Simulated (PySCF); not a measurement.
# doublet C3H5F+ at 6 levels

Aim: a comparison of 6 runs (U-r2SCAN/def2-SVP, U-revPBE/def2-SVP, UBHLYP/def2-SVP, UBLYP/def2-SVP, UCAM-B3LYP/def2-SVP, UTPSS/def2-SVP) of doublet C3H5F+. 

Program for the calculation: PySCF 2.14.0.

2 further runs of the same task are left out: 2 set aside as unsound or not needed. Runs told in other sessions of the task aren't counted.

## 1. The molecule

C3H5F+ has 9 atoms, charge +1, and is taken as a doublet. As SMILES of the parent species, `C=CCF`. Geometry: relaxed at PBE0-D4/def2-TZVP. That shape belongs to the parent species and isn't relaxed for this state.

Bond lengths: C1–C2 1.324 Å, C2–C3 1.486 Å, C3–F4 1.387 Å, C1–H5 1.084 Å, C1–H6 1.086 Å, C2–H7 1.087 Å, C3–H8 1.096 Å, C3–H9 1.094 Å. Some angles: C1–C2–C3 123.6°, C2–C3–F4 110.3°, C1–C2–H7 120.6°, C3–C2–H7 115.9°, C2–C1–H5 121.7°, C2–C1–H6 121.3°, C2–C3–H8 111.1°, C2–C3–H9 111.2°, F4–C3–H8 106.9°, F4–C3–H9 108.2°.

## 2. The energy at U-r2SCAN/def2-SVP (run 1)

The input, input.xyz:

```xyz
9
C3H5F
C     -0.578000     1.122500    -0.608000
C      0.352500     0.215400    -0.353400
C      0.200500    -0.852800     0.668500
F      0.430500    -2.098200     0.102300
H     -0.422500     1.909200    -1.336700
H     -1.531700     1.114000    -0.089100
H      1.299800     0.230700    -0.886500
H      0.929800    -0.730800     1.477200
H     -0.806800    -0.852300     1.094700
```

The input, run.py:

```python
from pyscf import gto, dft

mol = gto.Mole()
mol.atom = 'input.xyz'
mol.spin = 1
mol.basis = 'def2-svp'
mol.max_memory = 1860
mol.charge = 1
mol.verbose = 3
mol.build()

ks = dft.UKS(mol)
ks.xc = 'r2scan'
ks.conv_tol = 1e-10
ks.grids.level = 5
ks.kernel()
if not ks.converged:
    ks = ks.newton().run(ks.mo_coeff, ks.mo_occ)

etot = ks.e_tot
print(f'total energy: {etot:.8f} hartree')
```

Run with:

```console
$ OMP_NUM_THREADS=1 python run.py
```

Output:

```text
converged SCF energy = -216.469139734126  <S^2> = 0.7535504  2S+1 = 2.0035473
total energy: -216.46913973 hartree
```

It took 75 s on 1 thread of Arm Neoverse V2, shared host; peak memory 0.49 GiB.

## 3. The energy at U-revPBE/def2-SVP (run 2)

The input, mol.xyz:

```xyz
9
C3H5F
C     -0.578000     1.122500    -0.608000
C      0.352500     0.215400    -0.353400
C      0.200500    -0.852800     0.668500
F      0.430500    -2.098200     0.102300
H     -0.422500     1.909200    -1.336700
H     -1.531700     1.114000    -0.089100
H      1.299800     0.230700    -0.886500
H      0.929800    -0.730800     1.477200
H     -0.806800    -0.852300     1.094700
```

The input, input.py:

```python
from pyscf import gto, dft

system = gto.M(
    atom='mol.xyz',
    max_memory=1860,
    verbose=3,
    charge=1,
    spin=1,
    basis='def2-svp',
)

myscf = dft.UKS(system, xc='revpbe')
myscf.grids.level = 5
myscf.conv_tol = 1e-10
myscf.kernel()
if not myscf.converged:
    myscf = myscf.newton().run(myscf.mo_coeff, myscf.mo_occ)

etot = myscf.e_tot
print(f'total energy: {etot:.8f} hartree')
```

Run with:

```console
$ OMP_NUM_THREADS=1 python input.py
```

Output:

```text
WARN: HOMO -0.3202469754959 >= LUMO -0.320246975495901

converged SCF energy = -216.527229925483  <S^2> = 0.75183935  2S+1 = 2.0018385
total energy: -216.52722993 hartree
```

Run time: 32 s. Hardware: 1 thread of Arm Neoverse V2, shared host; peak memory 0.42 GiB.

Runs 3 to 4 aren't shown in full; the table further down has their settings and results.

## 4. A single-point energy at UCAM-B3LYP/def2-SVP (run 5)

The input, input.py:

```python
from pyscf import gto, dft

mol = gto.M(
    atom='''
C       -0.578000       1.122500      -0.608000
C        0.352500       0.215400      -0.353400
C        0.200500      -0.852800       0.668500
F        0.430500      -2.098200       0.102300
H       -0.422500       1.909200      -1.336700
H       -1.531700       1.114000      -0.089100
H        1.299800       0.230700      -0.886500
H        0.929800      -0.730800       1.477200
H       -0.806800      -0.852300       1.094700
''',
    max_memory=1860,
    spin=1,
    basis='def2-svp',
    charge=1,
    verbose=3,
)

calc0 = dft.UKS(mol, xc='cam-b3lyp')
calc0.grids.level = 5
calc0.conv_tol = 1e-10
calc0.kernel()
if not calc0.converged:
    calc0 = calc0.newton().run(calc0.mo_coeff, calc0.mo_occ)

etot = calc0.e_tot
print('E(%s) = %.9f' % ('CAM-B3LYP', etot))
```

Run with:

```console
$ OMP_NUM_THREADS=1 python input.py
```

Output:

```text
converged SCF energy = -216.488365417269  <S^2> = 0.75261276  2S+1 = 2.0026111
E(CAM-B3LYP) = -216.488365417
```

Run time: 47 s. Hardware: 1 thread of Arm Neoverse V2, shared host; peak memory 0.43 GiB.

## 5. A single-point energy at UTPSS/def2-SVP (run 6)

The input, job.py:

```python
from pyscf import gto, dft

mol = gto.Mole()
mol.atom = '''
C     -1.092262     2.121218    -1.148953
C      0.666128     0.407047    -0.667829
C      0.378890    -1.611558     1.263282
F      0.813527    -3.965023     0.193319
H     -0.798409     3.607865    -2.525997
H     -2.894494     2.105155    -0.168375
H      2.456266     0.435960    -1.675242
H      1.757067    -1.381012     2.791503
H     -1.524631    -1.610614     2.068683
'''
mol.spin = 1
mol.basis = 'def2-svp'
mol.charge = 1
mol.max_memory = 1860
mol.verbose = 3
mol.unit = 'bohr'
mol.build()

mf = dft.UKS(mol, xc='tpss')
mf.conv_tol = 1e-10
mf.grids.level = 5
mf.kernel()
if not mf.converged:
    mf = mf.newton().run(mf.mo_coeff, mf.mo_occ)

e_final = mf.e_tot
print(f'total energy: {e_final:.8f} hartree')
```

Run with:

```console
$ OMP_NUM_THREADS=1 python job.py
```

Output:

```text
WARN: HOMO -0.325253046418981 >= LUMO -0.325253046418983

converged SCF energy = -216.625618073437  <S^2> = 0.75251546  2S+1 = 2.0025139
total energy: -216.62561807 hartree
```

Run time: 82 s. Hardware: 1 thread of Arm Neoverse V2, shared host; peak memory 0.49 GiB.

## 6. The series

```
run                level  energy (Eh)  HOMO energy (eV)  LUMO energy (eV)   ⟨S²⟩  wall time
  1    U-r2SCAN/def2-SVP  -216.469140            -14.49            -13.49  0.754       75 s
  2    U-revPBE/def2-SVP  -216.527230            -14.30            -13.58  0.752       32 s
  3      UBHLYP/def2-SVP  -216.478003            -17.15            -11.63  0.752       33 s
  4       UBLYP/def2-SVP  -216.522793            -14.24            -13.53  0.752       32 s
  5  UCAM-B3LYP/def2-SVP  -216.488365            -16.93            -11.68  0.753       47 s
  6       UTPSS/def2-SVP  -216.625618            -14.35            -13.54  0.753       82 s
```

## 7. Results

| quantity | value |
| --- | --- |
| run 6: total energy | -216.62562 Eh |
| run 6: HOMO energy (highest over α and β) | -14.35 eV |
| run 6: LUMO energy (lowest over α and β) | -13.54 eV |
| run 6: ⟨S²⟩ | 0.753 |

What this shows: Totals of different functionals can't be ranked against each other. All runs together took 5 min, the longest 82 s.
